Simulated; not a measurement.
in.yaml

```yaml
crystal:
  periodic: [false, false, false]
  atoms:
    - {symbol: Ga, position_ang: [0.000000, -0.069543, 0.888688]}
    - {symbol: B, position_ang: [0.000000, 1.159402, -0.778760]}
    - {symbol: P, position_ang: [0.000000, -0.248130, -1.728650]}
basis:
  gaussian: {orbitals: x2c-TZVPPall}
total_charge: 1
magnetization: {spin_polarized: false, initial_magnetization: 2}
correlation: {active_space: {ras: {orbitals: [4, 2, 95], electrons: 10, max_holes: 2, max_particles: 2}, fixed_orbitals: true}}
output: {forces: true}
```

```sh
$ dft run in.yaml --threads 1 --pin off --events-out ev --progress --plain --max-ram 2393MiB
```

Output:

```
769 factors; integrals over basis functions are off by at most 9.2e-4 eV
mean field evaluation 1: about -62803.8462 eV, gradient 2.2e1 eV
mean field evaluation 2: about -62803.8533 eV, gradient 2.2e1 eV
mean field evaluation 4: about -62806.1647 eV, gradient 3.9e0 eV
mean field evaluation 8: about -62806.3799 eV, gradient 3.0e-1 eV
mean field evaluation 16: about -62806.3855 eV, gradient 1.9e-6 eV
mean field evaluation 32: about -62805.7743 eV, gradient 9.6e-2 eV
mean field evaluation 64: about -62805.8244 eV, gradient 2.6e0 eV
mean field evaluation 96: about -62805.0620 eV, gradient 1.5e1 eV
mean field -62806.38549179 eV, -2308.0920951263 hartree, gradient 3.9e-6 eV, S^2 2.000000; 10 other end points of the search recorded, 0 dependent functions left out
reference -62806.38549179 eV, -2308.0920951263 hartree; 26, 24 occupied and 95, 97 virtual orbitals, 769 factors
Error: with the densities for the forces the run needs 8.08 GiB of the host's memory, and 2.33 GiB are given
refused for memory
```

The run gave no result to rely on (out of memory).

Ran on 1 thread of Arm Neoverse V1, shared host: 17 s wall, 0.27 GiB peak host memory.
